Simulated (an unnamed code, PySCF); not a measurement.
Molecule: vinyl chloride, C2H3Cl, charge 0, multiplicity 1. SMILES: C=CCl
Structure (B3LYP-D3(BJ)/def2-TZVP (unnamed code) minimum search):
```xyz
6

C      0.0112     0.7589    -0.0124
C      1.3049     1.0233     0.0034
Cl    -0.6370    -0.8532     0.0042
H     -0.7591     1.5163    -0.0370
H      2.0529     0.2431     0.0280
H      1.6388     2.0524    -0.0084
```
Charge 0, spin multiplicity 1.

Harmonic wavenumbers (cm⁻¹) at HF/6-31G* (unnamed code, at its own minimum) and at B3LYP-D3(BJ)/def2-TZVP (PySCF, at the structure above). 6-31G* holds six Cartesian d functions. Modes are numbered in rising order, 12 in all, and paired by that order; shown are modes over 250 cm⁻¹ that lie over 6 % from every other mode at both levels, one of each degenerate set, at most eight drawn at random. The second level is harmonic too, so this factor is not the one that brings values to measured fundamentals.

```
mode  HF/6-31G* (x)  B3LYP-D3(BJ)/def2-TZVP (y)
----  -------------  --------------------------
1               430                         401
2               697                         638
3               773                         707
7              1431                        1306
8              1543                        1411
```

**Question.** Fit one scale factor, y = λ·x, by least squares, and use it for mode 9, which lies at 1841 cm⁻¹ at HF/6-31G*.

**Answer.** λ = Σxy/Σx² = 5209686/5696848 = 0.9145; the rows scatter about it by 4 cm⁻¹ (root mean square). Prediction for mode 9: 1684 cm⁻¹. It lies outside the range of the table, so the fit extrapolates. The wavenumber at B3LYP-D3(BJ)/def2-TZVP is 1667 cm⁻¹, so the fit misses by +17 cm⁻¹, against +174 cm⁻¹ without it. The fit is meant for this molecule alone.
